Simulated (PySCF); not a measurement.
Geometry (Å), atoms numbered from 1 in this order:
```xyz
16

C     2.180    0.016    0.455
C     0.673    0.042    0.641
C    -0.084   -0.437   -0.586
C    -1.600   -0.449   -0.418
N    -2.242    0.837   -0.203
H     2.484    0.650   -0.383
H     2.533   -0.998    0.244
H     2.703    0.371    1.347
H     0.360    1.062    0.891
H     0.396   -0.582    1.499
H     0.250   -1.450   -0.841
H     0.177    0.195   -1.446
H    -2.055   -0.905   -1.303
H    -1.864   -1.098    0.424
H    -1.908    1.268    0.650
H    -2.022    1.474   -0.960
```

Geometry: PBE0-D3(BJ)/def2-TZVP; GIAO shifts from PySCF 2.14, gas phase, non-relativistic, averaged over equivalent atoms.

At wB97X-D/pcSseg-2 (334 basis functions, 63 s wall time on 1 thread of an Arm Neoverse V2, shared host):
```tsv
atoms	δ (ppm)
C4	48.2
C3	43.2
C2	24.0
C1	17.2
N5	31.2
H13/H14	2.64
H9/H10	1.31
H11/H12	1.22
H6/H7/H8	0.99
H15/H16	0.39
```

Shifts are taken against calculated references (same method and geometry level): ¹³C (σref 186.29), ¹H (σref 31.63) against TMS; ¹⁵N (σref 262.16) vs NH3.

**Question.** Predict the values at PBE0/pcSseg-2 on the same geometry.

**Answer.** 
```json
{"atoms": "C4", "δ at PBE0/pcSseg-2": "48.7", "change": "+0.5"}
{"atoms": "C3", "δ at PBE0/pcSseg-2": "43.7", "change": "+0.5"}
{"atoms": "C2", "δ at PBE0/pcSseg-2": "24.1", "change": "+0.1"}
{"atoms": "C1", "δ at PBE0/pcSseg-2": "17.2", "change": "+0.0"}
{"atoms": "N5", "δ at PBE0/pcSseg-2": "33.5", "change": "+2.3"}
{"atoms": "H13/H14", "δ at PBE0/pcSseg-2": "2.69", "change": "+0.05"}
{"atoms": "H9/H10", "δ at PBE0/pcSseg-2": "1.33", "change": "+0.02"}
{"atoms": "H11/H12", "δ at PBE0/pcSseg-2": "1.24", "change": "+0.02"}
{"atoms": "H6/H7/H8", "δ at PBE0/pcSseg-2": "0.99", "change": "+0.00"}
{"atoms": "H15/H16", "δ at PBE0/pcSseg-2": "0.38", "change": "-0.01"}
```

References, each an isolated molecule treated in the same way: ¹³C (σ = 186.03 ppm), ¹H (σ = 31.52 ppm) vs TMS; NH3 for ¹⁵N (σ = 263.78 ppm).

The largest change is at N5 (amine nitrogen). Cost: 334 basis functions, 48 s wall time on 1 thread of an Arm Neoverse V2, shared host. The order of the carbon signals is the same at both levels.

Experimental scales use liquid or dissolved standards, which lie at an offset from isolated NH3 (liquid NH3: subtract about 20 ppm).
